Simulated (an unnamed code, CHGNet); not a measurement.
# C (R-3m, No. 166, a stacking of graphite-like layers, 8 atoms in the primitive cell; a and c are those of the hexagonal cell; start mp-569416): properties by level of theory

| level (code) | lattice parameter a (Å) | lattice parameter c (Å) |
|---|---|---|
| CHGNet 0.3.0 | 2.467 | – |
| CHGNet-r²SCAN | [?] | – |
| LDA (unnamed code) | [?] | [?] |
| PBEsol (unnamed code) | 2.459 | 44.707 |
| PBE-D3(BJ) (unnamed code) | 2.465 | 41.020 |
| PBE-D4 (unnamed code) | 2.460 | 40.567 |

Fill in the missing entries.


- CHGNet-r²SCAN, lattice parameter a (Å): 2.455
- LDA (unnamed code), lattice parameter a (Å): 2.445
- LDA (unnamed code), lattice parameter c (Å): 40.673

Caveats: no c is given where the start's wide gap between groups of four layers stayed open, since it lies beyond the range of these potentials and c then only reflects the start (CHGNet 0.3.0, CHGNet-r²SCAN); the relaxation could not lower the start's symmetry, so the cell can be a saddle point above a distorted one (CHGNet 0.3.0, CHGNet-r²SCAN, LDA, PBEsol, PBE-D3(BJ), PBE-D4). The unnamed code's density-functional and Hartree–Fock values are scalar-relativistic unless marked +SOC, with PAW data made under PBE.

Static lattice: no zero-point or thermal effects.

A start named mp-… is a Materials Project structure, which need not be a measured phase.
